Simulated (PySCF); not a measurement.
**One shape, several levels: doublet CH3NO+**

We compute a comparison of 6 runs (UHF/STO-3G, U-wB97M-V/def2-TZVP, UB2PLYP/def2-TZVP, UB3LYP/def2-TZVP, UBHLYP/def2-TZVP, USVWN5/def2-TZVP) of doublet CH3NO+. Input form: a Python script.

Program for the calculation: PySCF 2.14.0.

2 further runs of the same task are left out: 2 set aside as unsound or not needed. Runs told in other sessions of the task aren't counted.

**1. The molecule**

CH3NO+ has 6 atoms, charge +1, and is taken as a doublet. As SMILES of the parent species, `CN=O`. The coordinates come from a GFN2-xTB relaxation. That shape belongs to the parent species and isn't relaxed for this state.

Bond lengths: C1–N2 1.438 Å, N2–O3 1.210 Å, C1–H4 1.091 Å, C1–H5 1.091 Å, C1–H6 1.094 Å. Angles: C1–N2–O3 117.1°, N2–C1–H4 106.6°, N2–C1–H5 106.6°, N2–C1–H6 114.1°, H4–C1–H5 106.8°, H4–C1–H6 111.2°, H5–C1–H6 111.2°.

**2. The energy at UHF/STO-3G (run 1)**

Input file geometry.xyz:

```xyz
6
CH3NO
C     -0.168550     0.293000    -0.254030
N     -0.089250    -0.906900     0.535100
O      0.956690    -1.125080     1.103810
H     -0.432900    -0.016600    -1.266350
H     -1.013570     0.865160     0.131860
H      0.747570     0.890420    -0.250410
```

Input file calc.py:

```python
from pyscf import gto, scf

mol = gto.M(
    atom='geometry.xyz',
    max_memory=1860,
    spin=1,
    verbose=4,
    charge=1,
    basis='sto-3g',
)

myscf = scf.UHF(mol)
myscf.conv_tol = 1e-10
myscf.kernel()
if not myscf.converged:
    myscf = myscf.newton().run(myscf.mo_coeff, myscf.mo_occ)

e_tot = myscf.e_tot
print('E = %.10f Eh' % e_tot)
```

On the command line:

```console
$ OMP_NUM_THREADS=1 python calc.py
```

Standard output:

```text
PySCF version 2.14.0

[... 158 lines left out ...]
converged SCF energy = -166.400366532953  <S^2> = 1.028479  2S+1 = 2.261397
E = -166.4003665330 Eh
```

Wall time 0.54 s (1 thread of Arm Neoverse V2, shared host); peak memory 0.1 GiB.

**3. The energy at U-wB97M-V/def2-TZVP (run 2)**

Input file input.py:

```python
from pyscf import gto, dft

mol = gto.Mole()
mol.atom = [
    ('C', (-0.168550, 0.293000, -0.254030)),
    ('N', (-0.089250, -0.906900, 0.535100)),
    ('O', (0.956690, -1.125080, 1.103810)),
    ('H', (-0.432900, -0.016600, -1.266350)),
    ('H', (-1.013570, 0.865160, 0.131860)),
    ('H', (0.747570, 0.890420, -0.250410)),
]
mol.basis = 'def2-tzvp'
mol.spin = 1
mol.verbose = 3
mol.max_memory = 1860
mol.charge = 1
mol.build()

ks = dft.UKS(mol)
ks.xc = 'wb97m-v'
ks.conv_tol = 1e-10
ks.grids.level = 5
ks.nlcgrids.level = 1
ks.kernel()
if not ks.converged:
    ks = ks.newton().run(ks.mo_coeff, ks.mo_occ)

etot = ks.e_tot
print('E(%s) = %.9f' % ('WB97M-V', etot))
```

On the command line:

```console
$ OMP_NUM_THREADS=1 python input.py
```

Standard output:

```text
WARN: HOMO -0.228810688198781 >= LUMO -0.228810688198777

converged SCF energy = -169.450751543679  <S^2> = 0.75446624  2S+1 = 2.0044613
E(WB97M-V) = -169.450751544
```

It took 2.2 min on 1 thread of Arm Neoverse V2, shared host; peak memory 0.65 GiB.

Runs 3 to 4 aren't shown in full; the table further down has their settings and results.

**4. The energy at UBHLYP/def2-TZVP (run 5)**

Input file run.py:

```python
from pyscf import gto, dft

system = gto.M(
    atom='''
C       -0.168550       0.293000      -0.254030
N       -0.089250      -0.906900       0.535100
O        0.956690      -1.125080       1.103810
H       -0.432900      -0.016600      -1.266350
H       -1.013570       0.865160       0.131860
H        0.747570       0.890420      -0.250410
''',
    basis='def2-tzvp',
    spin=1,
    charge=1,
    max_memory=1860,
    verbose=3,
)

ks = dft.UKS(system)
ks.xc = 'bhandhlyp'
ks.conv_tol = 1e-10
ks.grids.level = 5
ks.kernel()
if not ks.converged:
    ks = ks.newton().run(ks.mo_coeff, ks.mo_occ)

e_final = ks.e_tot
print('Final energy', e_final)
```

On the command line:

```console
$ OMP_NUM_THREADS=1 python run.py
```

Standard output:

```text
WARN: HOMO -0.244388591827317 >= LUMO -0.244388591827313

converged SCF energy = -169.409151703848  <S^2> = 0.7629722  2S+1 = 2.0129304
Final energy -169.40915170384795
```

Run time: 40 s. Hardware: 1 thread of Arm Neoverse V2, shared host; peak memory 0.59 GiB.

**5. The energy at USVWN5/def2-TZVP (run 6)**

Input file calc.py:

```python
from pyscf import gto, dft

mol = gto.M(
    atom='''
C     -0.318513     0.553690    -0.480047
N     -0.168658    -1.713793     1.011192
O      1.807882    -2.126093     2.085899
H     -0.818062    -0.031369    -2.393055
H     -1.915370     1.634915     0.249179
H      1.412703     1.682650    -0.473206
''',
    spin=1,
    max_memory=1860,
    charge=1,
    basis='def2-tzvp',
    verbose=4,
    unit='bohr',
)

ks = dft.UKS(mol)
ks.xc = 'svwn'
ks.conv_tol = 1e-10
ks.grids.level = 5
ks.kernel()
if not ks.converged:
    ks = ks.newton().run(ks.mo_coeff, ks.mo_occ)

e_tot = ks.e_tot
print('E = %.10f Eh' % e_tot)
```

On the command line:

```console
$ OMP_NUM_THREADS=1 python calc.py
```

Standard output:

```text
PySCF version 2.14.0

[... 110 lines left out ...]
converged SCF energy = -168.171502712728  <S^2> = 0.75212134  2S+1 = 2.0021202
E = -168.1715027127 Eh
```

Wall time 21 s (1 thread of Arm Neoverse V2, shared host); peak memory 0.39 GiB.

**6. The series**

```csv
run,level,integration grid,nlc grid,energy (Eh),HOMO energy (eV),LUMO energy (eV),⟨S²⟩,wall time
1,UHF/STO-3G,–,–,-166.400367,-21.03,-5.18,1.028,0.54 s
2,U-wB97M-V/def2-TZVP,5,1,-169.450752,-19.55,-9.99,0.754,2.2 min
3,UB2PLYP/def2-TZVP,5,–,-169.389191,-19.24,-10.35,0.767,41 s
4,UB3LYP/def2-TZVP,5,–,-169.516777,-16.97,-12.65,0.754,36 s
5,UBHLYP/def2-TZVP,5,–,-169.409152,-19.23,-10.84,0.763,40 s
6,USVWN5/def2-TZVP,5,–,-168.171503,-15.20,-13.84,0.752,21 s
```

**7. What came out**

```
                                 quantity          value
                      run 6: total energy  -168.17150 Eh
run 6: HOMO energy (highest over α and β)      -15.20 eV
 run 6: LUMO energy (lowest over α and β)      -13.84 eV
                              run 6: ⟨S²⟩          0.752
```

**Reading.** Totals of different functionals can't be ranked against each other. In run 1 the basis is minimal, so the values are rough. Spin contamination of the reference: run 1 ⟨S²⟩ = 1.03. All runs together took 4.5 min, the longest 2.2 min.
